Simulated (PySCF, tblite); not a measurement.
# C₂H₄O₂: protonation, NMR shifts, electronic excitations, part 2 of 4

tblite 0.8.0 and PySCF 2.14.0. Atoms count from 0. Earlier steps stand in the parts before.

## Step 10: Harmonic vibrations (C₂H₅O₂+, C/[O+]=C\O): PBE0-D3(BJ)/def2-SVP

Job settings and geometry (Å):

```
{"job": {"xc": "PBE0", "basis": "def2-SVP", "d3": "d3bj", "grid": 2, "kind": "hessian"}, "charge": 1, "multiplicity": 1}
C     -1.106244    -0.253125     0.119123
O      0.300327    -0.651835     0.143063
C      1.241975     0.158800     0.031041
O      1.026357     1.403742    -0.125217
H     -1.390613    -0.105034    -0.930542
H     -1.640567    -1.100816     0.557097
H     -1.237581     0.663886     0.705651
H      2.259294    -0.261750     0.074694
H      1.832899     1.947418    -0.191834
```

Output:

```text
coarse grid: 7448 points
cycle   1  E = -228.8301638956  dE =  9.105e-01  |g| = 6.410e-01  |ddm| = 2.878e+00
cycle   2  E = -228.7455069656  dE =  8.466e-02  |g| = 9.499e-01  |ddm| = 1.013e+00
cycle   3  E = -228.9123349176  dE = -1.668e-01  |g| = 6.345e-02  |ddm| = 6.212e-01
cycle   4  E = -228.9128693270  dE = -5.344e-04  |g| = 3.335e-02  |ddm| = 5.451e-02
cycle   5  E = -228.9130547745  dE = -1.854e-04  |g| = 1.387e-02  |ddm| = 3.023e-02
cycle   6  E = -228.9130903404  dE = -3.557e-05  |g| = 2.234e-03  |ddm| = 9.740e-03
cycle   7  E = -228.9130914715  dE = -1.131e-06  |g| = 1.851e-04  |ddm| = 1.967e-03
final grid: 71696 points
cycle   8  E = -228.9552366323  dE = -1.124e-05  |g| = 9.385e-03  |ddm| = 1.752e-02
cycle   9  E = -228.9552191202  dE =  1.751e-05  |g| = 1.366e-02  |ddm| = 1.377e-02
cycle  10  E = -228.9552529589  dE = -3.384e-05  |g| = 1.432e-03  |ddm| = 8.348e-03
cycle  11  E = -228.9552534017  dE = -4.428e-07  |g| = 2.683e-04  |ddm| = 1.136e-03
cycle  12  E = -228.9552534135  dE = -1.177e-08  |g| = 8.471e-05  |ddm| = 2.157e-04
cycle  13  E = -228.9552534149  dE = -1.425e-09  |g| = 1.690e-05  |ddm| = 6.526e-05
cycle  14  E = -228.9552534149  dE = -6.071e-11  |g| = 3.592e-06  |ddm| = 1.648e-05
converged SCF energy = -228.9552534149

mode    cm-1
  1      38.1
  2     277.3
  3     379.0
  4     671.6
  5     735.5
  6     873.5
  7    1055.6
  8    1135.6
  9    1161.7
 10    1211.0
 11    1375.4
 12    1426.7
 13    1443.9
 14    1461.1
 15    1476.7
 16    1783.0
 17    3101.2
 18    3195.1
 19    3231.7
 20    3263.6
 21    3756.1
ZPE 197.703  H(298)-E 212.985  G(298)-E 126.256 kJ/mol  S 290.89 J/(mol K)
```

Run time: 39 s. Hardware: 1 thread of AMD EPYC 9R14, shared host; peak memory 1.2 GiB.

Zero-point energy 197.70 kJ/mol (xTB gave 184.52).

## Step 11: Single point (C₂H₅O₂+, C/[O+]=C\O): wB97X-D3(BJ)/def2-TZVP

Geometry: PBE0-D3(BJ)/def2-SVP.

Settings changed since step 10:

```diff
@@ -1,2 +1,2 @@
-{"job": {"xc": "PBE0", "basis": "def2-SVP", "d3": "d3bj", "grid": 2, "kind": "hessian"}, "charge": 1, "multiplicity": 1}
+{"job": {"kind": "sp", "xc": "wB97X", "basis": "def2-TZVP", "d3": "d3bj", "grid": 2}, "charge": 1, "multiplicity": 1}
 C     -1.106244    -0.253125     0.119123
```

Output:

```text
coarse grid: 7448 points
cycle   1  E = -229.4212890462  dE =  1.049e+00  |g| = 7.274e-01  |ddm| = 2.024e+00
cycle   2  E = -229.4490903425  dE = -2.780e-02  |g| = 7.293e-01  |ddm| = 6.877e-01
cycle   3  E = -229.5341676573  dE = -8.508e-02  |g| = 7.271e-02  |ddm| = 3.008e-01
cycle   4  E = -229.5350593216  dE = -8.917e-04  |g| = 2.522e-02  |ddm| = 5.230e-02
cycle   5  E = -229.5351771963  dE = -1.179e-04  |g| = 1.070e-02  |ddm| = 2.124e-02
cycle   6  E = -229.5351964689  dE = -1.927e-05  |g| = 3.714e-03  |ddm| = 6.575e-03
cycle   7  E = -229.5351991330  dE = -2.664e-06  |g| = 5.648e-04  |ddm| = 2.598e-03
final grid: 71696 points
cycle   8  E = -229.5328144738  dE = -3.590e-05  |g| = 5.244e-03  |ddm| = 2.141e-02
cycle   9  E = -229.5328144008  dE =  7.299e-08  |g| = 5.324e-03  |ddm| = 3.922e-03
cycle  10  E = -229.5328186666  dE = -4.266e-06  |g| = 4.892e-04  |ddm| = 2.090e-03
cycle  11  E = -229.5328187055  dE = -3.897e-08  |g| = 2.753e-04  |ddm| = 3.553e-04
cycle  12  E = -229.5328187193  dE = -1.375e-08  |g| = 6.068e-05  |ddm| = 1.448e-04
cycle  13  E = -229.5328187202  dE = -9.372e-10  |g| = 2.477e-05  |ddm| = 4.482e-05
converged SCF energy = -229.5328187202
```

Wall time 3.2 s (1 thread of AMD EPYC 9R14, shared host); peak memory 0.56 GiB.

## Step 12: Single point (C2H4O2): wB97X-D3(BJ)/def2-TZVP in acetone

Geometry: PBE0-D3(BJ)/def2-SVP.

Job settings and geometry (Å):

```
{"job": {"kind": "sp", "xc": "wB97X", "basis": "def2-TZVP", "d3": "d3bj", "grid": 2, "solvent": "acetone"}, "charge": 0, "multiplicity": 1}
C     -1.003437    -0.178826     0.070846
O      0.310246    -0.710336     0.158727
C      1.300214     0.143893    -0.082847
O      1.169207     1.299903    -0.364337
H     -1.201063     0.210995    -0.938939
H     -1.686596    -1.005008     0.298957
H     -1.143243     0.640248     0.791967
H      2.271438    -0.385236     0.017687
```

Output:

```text
final grid: 66320 points
cycle   1  E = -229.2278411174  dE = -7.105e-04  |g| = 2.867e-02  |ddm| = 9.402e-02
cycle   2  E = -229.2278407609  dE =  3.565e-07  |g| = 3.326e-02  |ddm| = 3.776e-02
cycle   3  E = -229.2280220901  dE = -1.813e-04  |g| = 3.643e-03  |ddm| = 1.560e-02
cycle   4  E = -229.2280276097  dE = -5.520e-06  |g| = 2.212e-03  |ddm| = 9.231e-03
cycle   5  E = -229.2280287010  dE = -1.091e-06  |g| = 3.746e-04  |ddm| = 2.490e-03
cycle   6  E = -229.2280287602  dE = -5.922e-08  |g| = 9.539e-05  |ddm| = 7.034e-04
cycle   7  E = -229.2280287657  dE = -5.544e-09  |g| = 3.797e-05  |ddm| = 2.159e-04
converged SCF energy = -229.2280287657
```

Run time: 2.4 s. Hardware: 1 thread of AMD EPYC 9R14, shared host; peak memory 0.6 GiB.

## Step 13: Single point (C₂H₅O₂+, C/[O+]=C\O): wB97X-D3(BJ)/def2-TZVP in acetone

Geometry: PBE0-D3(BJ)/def2-SVP.

Job settings and geometry (Å):

```
{"job": {"kind": "sp", "xc": "wB97X", "basis": "def2-TZVP", "d3": "d3bj", "grid": 2, "solvent": "acetone"}, "charge": 1, "multiplicity": 1}
C     -1.106244    -0.253125     0.119123
O      0.300327    -0.651835     0.143063
C      1.241975     0.158800     0.031041
O      1.026357     1.403742    -0.125217
H     -1.390613    -0.105034    -0.930542
H     -1.640567    -1.100816     0.557097
H     -1.237581     0.663886     0.705651
H      2.259294    -0.261750     0.074694
H      1.832899     1.947418    -0.191834
```

Output:

```text
final grid: 71696 points
cycle   1  E = -229.6338692885  dE = -9.083e-04  |g| = 1.979e-02  |ddm| = 8.780e-02
cycle   2  E = -229.6339291675  dE = -5.988e-05  |g| = 1.796e-02  |ddm| = 2.443e-02
cycle   3  E = -229.6339843426  dE = -5.518e-05  |g| = 3.545e-03  |ddm| = 8.580e-03
cycle   4  E = -229.6339888093  dE = -4.467e-06  |g| = 1.438e-03  |ddm| = 4.800e-03
cycle   5  E = -229.6339894419  dE = -6.326e-07  |g| = 6.151e-04  |ddm| = 1.560e-03
cycle   6  E = -229.6339895268  dE = -8.481e-08  |g| = 1.427e-04  |ddm| = 4.521e-04
cycle   7  E = -229.6339895359  dE = -9.135e-09  |g| = 6.354e-05  |ddm| = 1.861e-04
converged SCF energy = -229.6339895359
```

Wall time 2.9 s (1 thread of AMD EPYC 9R14, shared host); peak memory 0.62 GiB.

## Step 14: Optimising the geometry with GFN2-xTB

This step treats C2H5O2+, `C[OH+]C=O`.

Job settings and geometry (Å):

```
{"job": {"kind": "relax", "xc": "GFN2-xTB", "basis": "xTB"}, "charge": 1, "multiplicity": 1}
C     -0.987200    -0.184900     0.065600
O      0.299500    -0.701700     0.135700
C      1.317700     0.136300    -0.079700
O      1.166700     1.314500    -0.384900
H     -1.204300     0.207200    -0.927600
H     -1.697600    -1.006700     0.290200
H     -1.142800     0.646100     0.781000
H      2.282900    -0.376200     0.022700
H      0.502100    -1.689200     0.200800
```

Output:

```text
step      E/eV     max force
  0    -392.40252    5.582
  1    -392.48437    8.270
  2    -392.74400    1.744
  3    -392.77909    0.738
  4    -392.80155    0.535
  5    -392.81660    0.552
  6    -392.82589    0.291
  7    -392.83268    0.261
  8    -392.84002    0.306
  9    -392.84419    0.191
 10    -392.84698    0.147
 11    -392.85032    0.189
 12    -392.85522    0.361
 13    -392.86062    0.390
 14    -392.86607    0.291
 15    -392.87077    0.185
 16    -392.87334    0.167
 17    -392.87500    0.144
 18    -392.87571    0.068
 19    -392.87600    0.091
 20    -392.87625    0.055
 21    -392.87672    0.074
 22    -392.87704    0.077
 23    -392.87737    0.051
 24    -392.87764    0.047
 25    -392.87795    0.059
 26    -392.87833    0.080
 27    -392.87879    0.083
 28    -392.87928    0.077
 29    -392.87977    0.086
 30    -392.88028    0.082
 31    -392.88085    0.110
 32    -392.88137    0.092
 33    -392.88166    0.039
 34    -392.88176    0.028
 35    -392.88181    0.027
 36    -392.88189    0.036
 37    -392.88202    0.041
 38    -392.88222    0.056
 39    -392.88248    0.066
 40    -392.88273    0.062
 41    -392.88299    0.047
 42    -392.88325    0.052
 43    -392.88349    0.045
 44    -392.88369    0.048
 45    -392.88385    0.048
 46    -392.88399    0.034
 47    -392.88413    0.034
 48    -392.88427    0.036
 49    -392.88445    0.054
 50    -392.88473    0.073
 51    -392.88516    0.084
 52    -392.88583    0.096
 53    -392.88671    0.095
 54    -392.88747    0.113
 55    -392.88796    0.062
 56    -392.88845    0.124
 57    -392.88871    0.060
 58    -392.88892    0.029
 59    -392.88905    0.067
 60    -392.88909    0.017
 61    -392.88911    0.018
 62    -392.88912    0.021
 63    -392.88914    0.011
 64    -392.88915    0.009
```

The steps of the relaxation: (not every step is listed)

```
step  energy from step 0 (eV)  largest force (eV/Å)
   0                   0.0000                5.5816
   1                  -0.0819                8.2701
   2                  -0.3415                1.7439
   3                  -0.3766                0.7383
   4                  -0.3990                0.5350
   5                  -0.4141                0.5518
   6                  -0.4234                0.2913
   7                  -0.4302                0.2609
   8                  -0.4375                0.3059
  13                  -0.4581                0.3902
  18                  -0.4732                0.0683
  23                  -0.4749                0.0510
  28                  -0.4768                0.0765
  33                  -0.4791                0.0388
  38                  -0.4797                0.0564
  43                  -0.4810                0.0454
  48                  -0.4818                0.0364
  53                  -0.4842                0.0947
  58                  -0.4864                0.0292
  59                  -0.4865                0.0672
  60                  -0.4866                0.0175
  61                  -0.4866                0.0184
  62                  -0.4866                0.0213
  63                  -0.4866                0.0110
  64                  -0.4866                0.0086
```

Distances of close pairs at the start and the end, largest changes first:

```
 bond  before (Å)  after (Å)  change (Å)
O1–C2       1.336      1.496      +0.160
C2–O3       1.226      1.154      -0.072
C0–O1       1.388      1.459      +0.070
O1–H8       1.010      0.981      -0.029
C0–H5       1.109      1.089      -0.020
C0–H6       1.108      1.090      -0.017
C2–H7       1.098      1.092      -0.006
C0–H4       1.090      1.090      +0.000
```

The next job starts from the end point, and lists it.

## Step 15: Vibrational analysis with GFN2-xTB

Job settings and geometry (Å):

```
{"job": {"kind": "ir", "xc": "GFN2-xTB", "basis": "xTB"}, "charge": 1, "multiplicity": 1}
C     -1.050818    -0.216203     0.064877
O      0.303948    -0.734092     0.219593
C      1.436820     0.213728    -0.018317
O      1.209935     1.338453    -0.145377
H     -1.320851    -0.127075    -0.987467
H     -1.724405    -0.897536     0.582177
H     -1.086674     0.764949     0.538878
H      2.358795    -0.369724     0.022085
H      0.410274    -1.627211    -0.172708
```

Output:

```text
mode    cm-1     km/mol
  1      90.4      1.48
  2     234.7      7.69
  3     248.3      6.93
  4     475.0    278.19
  5     637.4    168.25
  6     668.8     63.76
  7     902.1      6.46
  8     922.4     26.23
  9    1034.8     97.73
 10    1086.8      1.64
 11    1186.7     82.54
 12    1219.7      8.07
 13    1374.9     23.23
 14    1401.4     33.98
 15    1413.2     36.63
 16    1932.7    311.85
 17    2954.0      5.62
 18    3033.6      0.59
 19    3045.6      9.89
 20    3052.5     11.81
 21    3224.5    158.02
ZPE 180.275  H(298)-E 196.697  G(298)-E 108.137 kJ/mol  S 297.03 J/(mol K)
```

Hardware: 1 thread of AMD EPYC 9R14, shared host.

Which atoms move in the most intense modes:

```
cm⁻¹  km/mol                               atoms
 475   278.2                    H8 45 %, O1 37 %
 637   168.2           C2 43 %, H8 27 %, O1 22 %
 669    63.8  C2 34 %, O3 23 %, O1 13 %, H8 12 %
1035    97.7           H8 37 %, H6 28 %, H4 11 %
1187    82.5  H8 45 %, H6 14 %, O1 13 %, C0 12 %
1413    36.6                    H6 51 %, H4 34 %
1933   311.9                    C2 50 %, O3 45 %
3224   158.0                             H8 94 %
```

## Step 16: Geometry optimisation at PBE0-D3(BJ)/def2-SVP

This step treats C2H5O2+, `C[OH+]C=O`.

Settings changed since step 15:

```diff
@@ -1,2 +1,2 @@
-{"job": {"kind": "ir", "xc": "GFN2-xTB", "basis": "xTB"}, "charge": 1, "multiplicity": 1}
+{"job": {"xc": "PBE0", "basis": "def2-SVP", "d3": "d3bj", "grid": 1, "kind": "geom"}, "charge": 1, "multiplicity": 1}
 C     -1.050818    -0.216203     0.064877
```

Output:

```text
step   0  E = -228.91513133  max force = 0.015397
step   1  E = -228.91736629  max force = 0.003368
step   2  E = -228.91760065  max force = 0.002090
step   3  E = -228.91782941  max force = 0.002206
step   4  E = -228.91783045  max force = 0.003977
step   5  E = -228.91800959  max force = 0.000637
step   6  E = -228.91802948  max force = 0.000302
step   7  E = -228.91803192  max force = 0.000100
optimisation converged
```

It took 10 s on 1 thread of AMD EPYC 9R14, shared host.

Along the way:

```
step  energy from step 0 (eV)  largest force component (eV/Å)
   0                   0.0000                          0.7917
   1                  -0.0608                          0.1732
   2                  -0.0672                          0.1075
   3                  -0.0734                          0.1134
   4                  -0.0734                          0.2045
   5                  -0.0783                          0.0328
   6                  -0.0789                          0.0155
   7                  -0.0789                          0.0051
```

Close pairs (by a distance rule), those that changed most:

```
 bond  before (Å)  after (Å)  change (Å)
C0–O1       1.459      1.479      +0.020
C2–H7       1.092      1.104      +0.012
C0–H5       1.089      1.096      +0.007
C0–H4       1.090      1.096      +0.006
C0–H6       1.090      1.096      +0.005
O1–H8       0.981      0.977      -0.004
C2–O3       1.154      1.156      +0.002
O1–C2       1.496      1.498      +0.001
```

The end geometry stands in the next job.

```
                         at the end point                 value
rotational constants (GHz, main isotopes)  19.041, 5.862, 4.621
```

## Step 17: Harmonic vibrations (C₂H₅O₂+, C[OH+]C=O): PBE0-D3(BJ)/def2-SVP

Job settings and geometry (Å):

```
{"job": {"xc": "PBE0", "basis": "def2-SVP", "d3": "d3bj", "grid": 2, "kind": "hessian"}, "charge": 1, "multiplicity": 1}
C     -1.110233    -0.126166    -0.035266
O      0.255572    -0.689608    -0.101566
C      1.491522     0.110542     0.171924
O      1.367968     1.220707     0.470308
H     -1.533211    -0.177247    -1.044663
H     -1.667217    -0.717902     0.699535
H     -0.976560     0.909413     0.296163
H      2.359578    -0.557319     0.030649
H      0.349549    -1.621673    -0.380416
```

Output:

```text
coarse grid: 7448 points
cycle   1  E = -228.7384553235  dE =  8.427e-01  |g| = 7.820e-01  |ddm| = 2.876e+00
cycle   2  E = -228.1753812014  dE =  5.631e-01  |g| = 1.877e+00  |ddm| = 1.848e+00
cycle   3  E = -228.8694251141  dE = -6.940e-01  |g| = 1.502e-01  |ddm| = 1.332e+00
cycle   4  E = -228.8718404555  dE = -2.415e-03  |g| = 9.451e-02  |ddm| = 1.380e-01
cycle   5  E = -228.8734660426  dE = -1.626e-03  |g| = 7.955e-03  |ddm| = 5.742e-02
cycle   6  E = -228.8734783674  dE = -1.232e-05  |g| = 1.994e-03  |ddm| = 6.664e-03
cycle   7  E = -228.8734793050  dE = -9.376e-07  |g| = 6.598e-04  |ddm| = 2.120e-03
final grid: 71696 points
cycle   8  E = -228.9180005018  dE = -7.348e-06  |g| = 1.136e-02  |ddm| = 1.790e-02
cycle   9  E = -228.9179555579  dE =  4.494e-05  |g| = 1.927e-02  |ddm| = 1.860e-02
cycle  10  E = -228.9180236839  dE = -6.813e-05  |g| = 2.829e-03  |ddm| = 1.262e-02
cycle  11  E = -228.9180251996  dE = -1.516e-06  |g| = 2.993e-04  |ddm| = 1.815e-03
cycle  12  E = -228.9180252172  dE = -1.753e-08  |g| = 8.422e-05  |ddm| = 2.739e-04
cycle  13  E = -228.9180252187  dE = -1.573e-09  |g| = 1.283e-05  |ddm| = 6.850e-05
cycle  14  E = -228.9180252188  dE = -3.661e-11  |g| = 4.442e-06  |ddm| = 1.481e-05
converged SCF energy = -228.9180252188

mode    cm-1
  1      80.9
  2     198.8
  3     269.4
  4     344.3
  5     614.7
  6     727.8
  7     873.9
  8     970.6
  9    1151.4
 10    1157.5
 11    1325.6
 12    1385.7
 13    1440.5
 14    1457.7
 15    1469.5
 16    2041.4
 17    3108.1
 18    3178.0
 19    3256.6
 20    3257.1
 21    3710.7
ZPE 191.522  H(298)-E 208.246  G(298)-E 118.902 kJ/mol  S 299.66 J/(mol K)
```

It took 39 s on 1 thread of AMD EPYC 9R14, shared host; peak memory 1.2 GiB.

Zero-point energy 191.52 kJ/mol (xTB gave 180.28).

(Part 2 of 4 ends here.)
